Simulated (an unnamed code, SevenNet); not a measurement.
Lattice parameter a (Å) of 22 elemental metals, computed with the machine-learned potential SevenNet-0 (trained on PBE and PBE+U data) and with PBE in the unnamed code (PAW). The set holds measured phases with no doubt noted on the run or the magnetic state but for the caveats below. 19 more of the class have both values but aren't in it, for one of these reasons: built or high-temperature cells, doubts on the run or the magnetic state, unlike cells, values of zero, layered or molecular crystals, cells that aren't cubic. Solids without a value at one level (not run, failed, or a magnetic order lost), or held back for tests, aren't counted.

All rows, in order of the shift (worked out from unrounded values):

| solid | SevenNet-0 | PBE | shift (%) |
|---|---|---|---|
| bcc K | 5.330 | 5.284 | -0.87 |
| bcc Fe | 2.846 | 2.831 | -0.52 |
| fcc Rh | 3.849 | 3.830 | -0.50 |
| fcc Ag | 4.167 | 4.147 | -0.48 |
| fcc Au | 4.171 | 4.158 | -0.32 |
| fcc Pd | 3.955 | 3.943 | -0.31 |
| bcc Nb | 3.320 | 3.310 | -0.29 |
| bcc Ba | 5.036 | 5.021 | -0.28 |
| fcc Pt | 3.979 | 3.970 | -0.22 |
| bcc Mo | 3.167 | 3.161 | -0.21 |
| bcc W | 3.190 | 3.184 | -0.20 |
| bcc Na | 4.205 | 4.197 | -0.19 |
| fcc Ir | 3.878 | 3.871 | -0.19 |
| bcc V | 2.999 | 2.997 | -0.07 |
| fcc Sr | 6.033 | 6.030 | -0.05 |
| bcc Ta | 3.320 | 3.319 | -0.04 |
| fcc Ca | 5.524 | 5.526 | +0.04 |
| fcc Pb | 5.038 | 5.040 | +0.04 |
| fcc Al | 4.038 | 4.040 | +0.05 |
| bcc Li | 3.428 | 3.435 | +0.19 |
| fcc Ni | 3.505 | 3.519 | +0.41 |
| fcc Cu | 3.613 | 3.629 | +0.46 |

The shift from SevenNet-0 to PBE has a median of -0.20 %, and eight in ten lie between -0.50 % and +0.17 %; PBE is the larger in 6 of 22.

The unnamed code's runs of these crystals have no spin polarisation, but for bcc Fe, fcc Ni.

Density-functional runs with spin start from parallel moments for bcc Fe, parallel moments for fcc Ni.

Spin–orbit coupling is left out, also for the solids with elements from indium on (bcc Ta, fcc Pt, bcc Ba, bcc W, fcc Ir, fcc Pb, fcc Au); its size isn't shown.

The unnamed code's density-functional and Hartree–Fock values are scalar-relativistic unless marked +SOC, with PAW data made under PBE.

The unnamed code is a program for electronic structure.
